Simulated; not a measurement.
An elementary step

Start structure (CH$_{5}$Al, singlet), relaxed at PBE0-D4/def2-TZVP:

| atom | x (Å) | y (Å) | z (Å) |
| --- | --- | --- | --- |
| Al1 | -2.3161 | -0.1381 | -0.6986 |
| H2 | 0.4218 | -0.4326 | -0.2997 |
| H3 | -1.4855 | -1.2954 | -1.5645 |
| C4 | 0.7545 | 0.2881 | 0.4524 |
| H5 | 1.8275 | 0.1588 | 0.5958 |
| H6 | 0.2414 | 0.1134 | 1.3983 |
| H7 | 0.5564 | 1.3061 | 0.1163 |

The step: AlH + CH₄ → CH₃Al ([CH3][Al]) + H₂; bonds formed: Al1–C4, H2–H3; bonds broken: Al1–H3, H2–C4. Computed with an electronic-structure code (basis: def2-TZVPP and def2-QZVPP); correlated methods freeze the cores. Extrapolation: Hartree–Fock as exp(−7.88 √X), correlation as X^−2.97. Energies below are by CCSD(T) at an estimated basis limit (MP2 extrapolated from triple and quadruple zeta, plus CCSD(T) − MP2 in triple zeta).

(1) What are the electronic barrier and the energy of the step, from the start structure to the end structure? (An estimate is asked for; the value comes from the calculation.)

T1 diagnostic: at most 0.013. The restricted Hartree–Fock reference is unstable towards an unrestricted one at one or more of these structures.

## Answers

(1) By the calculation: Barrier 1.329 eV; step energy 0.199 eV (uphill); reverse barrier, their difference, 1.130 eV. Barrier and step energy count from the start structure, the reverse barrier from the end structure.

The saddle point: One imaginary mode of 1249i cm⁻¹.
```json
{"pair": "Al1–C4", "start (Å)": "3.31", "saddle (Å)": "2.24", "end (Å)": "1.99"}
{"pair": "H2–H3", "start (Å)": "2.45", "saddle (Å)": "1.03", "end (Å)": "0.75"}
{"pair": "Al1–H3", "start (Å)": "1.67", "saddle (Å)": "1.82", "end (Å)": "3.22"}
{"pair": "H2–C4", "start (Å)": "1.09", "saddle (Å)": "1.49", "end (Å)": "3.25"}
```

Zero-point energy (harmonic, PBE0-D4): ZPE is 1.359 eV at the start and 1.293 eV at the saddle, so the barrier goes from 1.329 to 1.263 eV.

Labels in which every atom is bracketed show which atoms are joined, not bond orders.

For scale, one of the runs: CCSD(T)/def2-TZVPP, 143 basis functions, launched by `dft run in.yaml --threads 2 --pin off --events-out ev --progress --plain --max-ram 4352MiB`. Time: 6.5 s of wall clock on 2 CPU threads of an Arm Neoverse V1; the host was shared. Peak host memory: 0.78 GiB.
